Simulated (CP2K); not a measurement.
# C3H3 (propargyl radical): GFN1-xTB

Aim: the vertical ionisation energy of C3H3 (propargyl radical) at GFN1-xTB, from 2 runs. 

The results are computed with CP2K 2026.2.

3 further runs of the same task are left out: 3 that didn't finish.

### Step 1. The structure to begin with

C3H3: 6 atoms, total charge 0, spin state doublet. SMILES: `[CH]=C=C`. The shape is that of a PBE0-D4/def2-TZVP optimisation.

Bond lengths: C1–C2 1.221 Å, C2–C3 1.363 Å, C1–H4 1.064 Å, C3–H5 1.083 Å, C3–H6 1.083 Å. Angles: C1–C2–C3 180.0°, C2–C1–H4 180.0°, C2–C3–H5 120.7°, C2–C3–H6 120.7°, H5–C3–H6 118.5°.

### Step 2. The energy at GFN1-xTB

molecule.inp reads:

```
&GLOBAL
   PROJECT molecule
   RUN_TYPE ENERGY
   PRINT_LEVEL MEDIUM
&END GLOBAL

&FORCE_EVAL
   METHOD QUICKSTEP
   &DFT
      MULTIPLICITY 2
      UKS T
      &QS
         METHOD XTB
         EPS_DEFAULT 1.0E-10
         &XTB
            GFN_TYPE 1
            CHECK_ATOMIC_CHARGES F
         &END XTB
      &END QS
      &POISSON
         PERIODIC NONE
         POISSON_SOLVER ANALYTIC
      &END POISSON
      &SCF
         SCF_GUESS ATOMIC
         EPS_SCF 1.0E-06
         MAX_SCF 80
         &DIAGONALIZATION
            ALGORITHM STANDARD
         &END DIAGONALIZATION
         &MIXING
            METHOD BROYDEN_MIXING
            ALPHA 0.3
            NBUFFER 8
         &END MIXING
      &END SCF
      &PRINT
         &MOMENTS
            PERIODIC F
            REFERENCE COM
            MAX_MOMENT 1
         &END MOMENTS
         &MO ON
            ENERGIES T
            OCCUPATION_NUMBERS T
            NDIGITS 6
            &EACH
               QS_SCF 0
            &END EACH
            ADD_LAST NUMERIC
         &END MO
         &HIRSHFELD OFF
         &END HIRSHFELD
      &END PRINT
   &END DFT
   &SUBSYS
      &CELL
         ABC 16.1 13.2 14.6
         PERIODIC NONE
      &END CELL
      &COORD
         C      6.928125     6.258130     6.446760
         C      7.982165     6.560380     6.983400
         C      9.159175     6.898000     7.582770
         H      6.009455     5.994470     5.979360
         H     10.090545     6.864560     7.031640
         H      9.183505     7.205530     8.620640
      &END COORD
   &END SUBSYS
&END FORCE_EVAL
```

On the command line:

```bash
$ OMP_NUM_THREADS=1 cp2k.psmp -i molecule.inp -o molecule.out
```

Output:

```text
CP2K| version string:                                       CP2K version 2026.2
[...]
 GLOBAL| Method name                                                        CP2K
[...]
 GLOBAL| Run type                                                         ENERGY
[...]
                             - Atoms:                                          6
[...]
                             - Spherical basis functions:                     18
[...]
 Number of electrons:                                                          8
[...]
     1 NoMix/Diag. 0.30E+00    0.0     0.05708446        -7.8135966461 -7.81E+00
[...]
    17 Broy./Diag. 0.30E+00    0.0     0.00000024        -7.8146340971 -3.19E-08
  *** SCF run converged in    17 steps ***
[...]
 TB_DIPOLE| Moment [Debye]          0.19339475       0.05540980       0.09861933
 TB_DIPOLE| Derivative [a.u.]       0.00000000       0.00000000       0.00000000
[...]
 ENERGY| Total FORCE_EVAL ( QS ) energy [hartree]             -7.814634097122419
[...]
```

It took 0.28 s on 1 thread of Arm Neoverse V2, shared host.

### Step 3. The singlet cation

mol.inp reads:

```
&GLOBAL
  PROJECT mol
  RUN_TYPE ENERGY
  PRINT_LEVEL MEDIUM
&END

&FORCE_EVAL
  METHOD Quickstep
  &DFT
    CHARGE 1
    MULTIPLICITY 1
    &QS
      METHOD XTB
      EPS_DEFAULT 1.0E-10
      &XTB
        GFN_TYPE 1
        CHECK_ATOMIC_CHARGES F
      &END
    &END
    &POISSON
      PERIODIC NONE
      POISSON_SOLVER ANALYTIC
    &END
    &SCF
      SCF_GUESS ATOMIC
      EPS_SCF 1.0E-06
      MAX_SCF 80
      &DIAGONALIZATION
        ALGORITHM STANDARD
      &END
      &MIXING
        METHOD BROYDEN_MIXING
        ALPHA 0.3
        NBUFFER 8
      &END
    &END
    &PRINT
      &MOMENTS
        PERIODIC F
        REFERENCE COM
        MAX_MOMENT 1
      &END
      &MO ON
        ENERGIES T
        OCCUPATION_NUMBERS T
        NDIGITS 6
        &EACH
          QS_SCF 0
        &END
        ADD_LAST NUMERIC
      &END
      &HIRSHFELD OFF
      &END
    &END
  &END
  &SUBSYS
    &CELL
      ABC [angstrom] 16.1 13.2 14.6
      PERIODIC NONE
    &END
    &COORD
      C      6.928125     6.258130     6.446760
      C      7.982165     6.560380     6.983400
      C      9.159175     6.898000     7.582770
      H      6.009455     5.994470     5.979360
      H     10.090545     6.864560     7.031640
      H      9.183505     7.205530     8.620640
    &END
  &END
&END
```

On the command line:

```bash
$ OMP_NUM_THREADS=1 cp2k.psmp mol.inp > mol.out
```

Output:

```text
CP2K| version string:                                       CP2K version 2026.2
[...]
 GLOBAL| Method name                                                        CP2K
[...]
 GLOBAL| Run type                                                         ENERGY
[...]
                             - Atoms:                                          6
[...]
                             - Spherical basis functions:                     18
[...]
 Number of electrons:                                                         14
[...]
     1 NoMix/Diag. 0.30E+00    0.0     0.77302764        -7.2765353369 -7.28E+00
[...]
    45 Broy./Diag. 0.30E+00    0.0     0.00000072        -7.3022623578  5.18E-08
  *** SCF run converged in    45 steps ***
[...]
 TB_DIPOLE| Moment [Debye]          0.69180233       0.19832720       0.35267320
 TB_DIPOLE| Derivative [a.u.]       0.00000000       0.00000000       0.00000000
[...]
 ENERGY| Total FORCE_EVAL ( QS ) energy [hartree]             -7.302262357800153
[...]
```

Wall time 0.28 s (1 thread of Arm Neoverse V2, shared host).

### Step 4. Outcome

At GFN1-xTB:

| quantity | value |
| --- | --- |
| doublet C3H3: total energy | -7.81463 Eh |
| doublet C3H3: dipole moment (from atomic charges alone) | 0.22 D |
| doublet C3H3: HOMO energy (highest over α and β) | -9.91 eV |
| doublet C3H3: dispersion energy | -3.07 kJ/mol |
| singlet cation: total energy | -7.30226 Eh |
| singlet cation: HOMO energy | -19.91 eV |
| singlet cation: dispersion energy | -3.07 kJ/mol |
| vertical ionisation energy (to the singlet cation) | 13.942 eV |

Removing an electron at fixed nuclei costs 13.94 eV (322 kcal/mol). Only the singlet of the ionised species was computed; a triplet could lie lower. xTB total energies overstate such differences by several eV unless an empirical shift is taken off; none is applied here. The dipole (doublet C3H3) comes from point charges on the atoms alone, without atomic dipoles, so it is partial.
